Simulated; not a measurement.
`C=C(Cl)OC`, relaxed with RKS PBE-D4/def2-SVP from a rough embedded geometry. The force threshold is 0.03 eV/Å; the program also tests the step.

The species carries charge 0 and has multiplicity 1.

Start:

```xyz
10

C     0.958    1.735    0.307
C     0.117    0.625    0.370
Cl   -0.821    0.338    1.836
O     0.086   -0.174   -0.816
C    -0.588   -1.431   -0.565
H     1.529    1.874   -0.550
H     1.047    2.357    1.158
H    -0.487   -2.005   -1.542
H    -1.704   -1.307   -0.399
H    -0.137   -2.014    0.200
```

| step | energy (eV) | largest force (eV/Å) | largest move (Å) |
| --- | --- | --- | --- |
| 1 | -17741.4766 | 3.331 | 0.000 |
| 2 | -17741.9228 | 1.382 | 0.083 |
| 3 | -17741.9753 | 0.498 | 0.107 |
| 4 | -17742.0030 | 0.303 | 0.080 |
| 5 | -17742.0115 | 0.180 | 0.122 |
| 6 | -17742.0176 | 0.174 | 0.032 |
| 7 | -17742.0271 | 0.147 | 0.161 |
| 8 | -17742.0308 | 0.079 | 0.075 |
| 9 (rejected) | -17742.0255 | 0.418 | 0.154 |
| 10 | -17742.0335 | 0.087 | 0.057 |
| 11 (rejected) | -17742.0335 | 0.137 | 0.075 |
| 12 | -17742.0346 | 0.025 | 0.037 |
| 13 | -17742.0350 | 0.045 | 0.050 |
| 14 | -17742.0351 | 0.027 | 0.006 |

End:

```xyz
10

C     1.009    1.602    0.364
C    -0.005    0.721    0.287
Cl   -1.207    0.609    1.588
O    -0.230   -0.055   -0.787
C    -0.539   -1.433   -0.580
H     1.747    1.630   -0.449
H     1.086    2.301    1.205
H    -0.708   -1.866   -1.583
H    -1.456   -1.548    0.037
H     0.304   -1.962   -0.082
```

It took 12 s on 4 threads of an Arm Neoverse V2 on a shared host, with 0.14 GiB of host memory at the peak.
